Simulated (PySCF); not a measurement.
PySCF input:

```python
from pyscf import gto, scf, dft

mol = gto.M(
    atom='''
    N     0.00000000    0.00000000    0.00000000
    ''',
    basis='def2-tzvpd',
    charge=0,
    spin=3,
    symmetry='D2h',
    verbose=4,
)

mf = dft.UKS(mol, xc='tpssh').density_fit(auxbasis='def2-universal-jkfit')
mf.grids.level = 3
mf.conv_tol = 1e-9
mf.max_cycle = 100
mf.max_memory = 1500
mf.kernel()
if not mf.converged:
    mf = mf.newton()
    mf.kernel(mf.make_rdm1())
mf.analyze()
```

Problem. Predict the final energy.

Solution. -54.61018 Eh (TPSSh/def2-TZVPD).
